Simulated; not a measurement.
We consider wurtzite AgI, described by r²SCAN (PAW).

Run with plane-wave cutoff 560 eV, 12×12×6 k mesh (along the axes of the cell as run), Fermi–Dirac smearing 0.01 eV, no spin polarisation, scalar-relativistic PAW data made under PBE.

Results at a series of volumes:

```csv
V (Å³/atom),E − E_lowest (meV/atom),P (GPa)
34.149,5.63,1.321
34.861,1.35,0.620
35.572,0.00,0.002
36.283,1.22,-0.543
36.995,4.72,-1.023
```

Question: Estimate the bulk modulus from the pressures at 34.861 and 36.283 Å³/atom, and compare it with a fit to all energies.

Answer: B = −V dP/dV. Between V = 34.861 and 36.283 Å³/atom, dP/dV = (-0.543 − (0.620))/(36.283 − 34.861) = -0.818 GPa per Å³/atom; at the midpoint 35.572 Å³/atom this gives B ≈ 29.1 GPa. The third-order Birch–Murnaghan fit gives V0 = 35.575 Å³/atom, B0 = 29.0 GPa, B′ = 5.3, which lies within 1 % of that estimate.

Shape and atoms are relaxed at each volume.

Note: the bulk modulus comes from volumes at which shape and atoms were relaxed.

Spin–orbit coupling is not included.

The program is an electronic-structure code.
